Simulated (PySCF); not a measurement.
# Frontier levels across methods

Species: C4H11N.
Cartesian coordinates in Å at the PBE0-D3(BJ)/def2-SVP level; atoms count from 1:
```xyz
16
C4H11N angstrom
C      2.249   -0.933    0.016
C      1.249    0.166   -0.305
C     -0.176   -0.183    0.091
N     -1.104    0.855   -0.284
C     -2.473    0.579    0.061
H      3.272   -0.640   -0.261
H      2.011   -1.861   -0.528
H      2.252   -1.173    1.091
H      1.546    1.098    0.211
H      1.260    0.399   -1.382
H     -0.205   -0.425    1.180
H     -0.477   -1.115   -0.424
H     -0.809    1.741    0.120
H     -2.830   -0.302   -0.499
H     -2.649    0.368    1.140
H     -3.116    1.426   -0.226
```

Basis pcSseg-1 throughout (PySCF), one geometry. Isolated species at its PBE0-D3(BJ)/def2-SVP geometry (one conformer only).

Problem. How do the orbital energies, the gap and the dipole change with the method?

Solution. 
```json
{"method": "BLYP", "kind": "GGA", "HOMO (eV)": "-4.70", "LUMO (eV)": "0.71", "gap (eV)": "5.41", "μ (D)": "0.80", "SCF cycles": "12"}
{"method": "OPBE", "kind": "GGA", "HOMO (eV)": "-4.78", "LUMO (eV)": "1.00", "gap (eV)": "5.78", "μ (D)": "0.83", "SCF cycles": "12"}
{"method": "PBE", "kind": "GGA", "HOMO (eV)": "-4.80", "LUMO (eV)": "0.71", "gap (eV)": "5.51", "μ (D)": "0.81", "SCF cycles": "12"}
{"method": "B97-D", "kind": "GGA", "HOMO (eV)": "-4.84", "LUMO (eV)": "0.87", "gap (eV)": "5.70", "μ (D)": "0.82", "SCF cycles": "12"}
{"method": "LDA", "kind": "LDA", "HOMO (eV)": "-4.87", "LUMO (eV)": "0.51", "gap (eV)": "5.38", "μ (D)": "0.85", "SCF cycles": "12"}
{"method": "BP86", "kind": "GGA", "HOMO (eV)": "-4.91", "LUMO (eV)": "0.80", "gap (eV)": "5.71", "μ (D)": "0.82", "SCF cycles": "12"}
{"method": "KT2", "kind": "GGA", "HOMO (eV)": "-4.96", "LUMO (eV)": "0.65", "gap (eV)": "5.61", "μ (D)": "0.79", "SCF cycles": "13"}
{"method": "KT3", "kind": "GGA", "HOMO (eV)": "-4.99", "LUMO (eV)": "0.60", "gap (eV)": "5.59", "μ (D)": "0.78", "SCF cycles": "12"}
{"method": "B97-2", "kind": "global hybrid", "HOMO (eV)": "-6.00", "LUMO (eV)": "1.60", "gap (eV)": "7.60", "μ (D)": "0.87", "SCF cycles": "12"}
{"method": "B3LYP", "kind": "global hybrid", "HOMO (eV)": "-6.02", "LUMO (eV)": "1.22", "gap (eV)": "7.25", "μ (D)": "0.85", "SCF cycles": "12"}
{"method": "PBE0", "kind": "global hybrid", "HOMO (eV)": "-6.25", "LUMO (eV)": "1.56", "gap (eV)": "7.82", "μ (D)": "0.88", "SCF cycles": "12"}
{"method": "mPW1PW91", "kind": "global hybrid", "HOMO (eV)": "-6.29", "LUMO (eV)": "1.60", "gap (eV)": "7.89", "μ (D)": "0.89", "SCF cycles": "12"}
{"method": "BHandHLYP", "kind": "global hybrid", "HOMO (eV)": "-7.65", "LUMO (eV)": "2.24", "gap (eV)": "9.89", "μ (D)": "0.92", "SCF cycles": "12"}
{"method": "CAM-B3LYP", "kind": "range-separated hybrid", "HOMO (eV)": "-7.67", "LUMO (eV)": "2.40", "gap (eV)": "10.07", "μ (D)": "0.90", "SCF cycles": "12"}
{"method": "wB97X-D", "kind": "range-separated hybrid", "HOMO (eV)": "-8.16", "LUMO (eV)": "3.40", "gap (eV)": "11.57", "μ (D)": "0.91", "SCF cycles": "12"}
{"method": "LC-wPBE", "kind": "range-separated hybrid", "HOMO (eV)": "-9.03", "LUMO (eV)": "3.77", "gap (eV)": "12.80", "μ (D)": "0.95", "SCF cycles": "12"}
{"method": "HF", "kind": "Hartree–Fock", "HOMO (eV)": "-9.87", "LUMO (eV)": "4.42", "gap (eV)": "14.29", "μ (D)": "0.98", "SCF cycles": "10"}
```

The HOMO spans 5.17 eV, from BLYP down to HF, and the gap runs from 5.38 eV (LDA) to 14.29 eV (HF). Over the methods BLYP (0 %), OPBE (0 %), PBE (0 %), B97-D (0 %), LDA (0 %), BP86 (0 %), KT2 (0 %), KT3 (0 %), B97-2 (21 %), B3LYP (20 %), PBE0 (25 %), mPW1PW91 (25 %), BHandHLYP (50 %), HF (100 %), a straight line through the gap against the share of exact exchange rises by 0.87 eV for each 10 % (correlation coefficient 0.999). The dipole ranges from 0.78 D (KT3) to 0.98 D (HF). This basis has no diffuse functions.

The vertical ΔSCF ionisation energy at PBE0/def2-SVPD is 8.55 eV; −ε(HOMO) comes closest to it with wB97X-D (8.16 eV).

Time and hardware: 15 timed runs behind this (inputs of 16 atoms) took 7.8 to 62 s of wall time each (median 18 s), on one thread (processor not recorded). Among them: HF/pcSseg-1 NMR shielding, 7.8 s; wB97X-D/pcSseg-1 NMR shielding, 10 s; mPW1PW91/pcSseg-1 NMR shielding, 18 s; LDA/pcSseg-1 NMR shielding, 20 s; OPBE/pcSseg-1 NMR shielding, 26 s; TDDFT PBE0/def2-SVPD, 62 s. Each time covers all that its run computed.
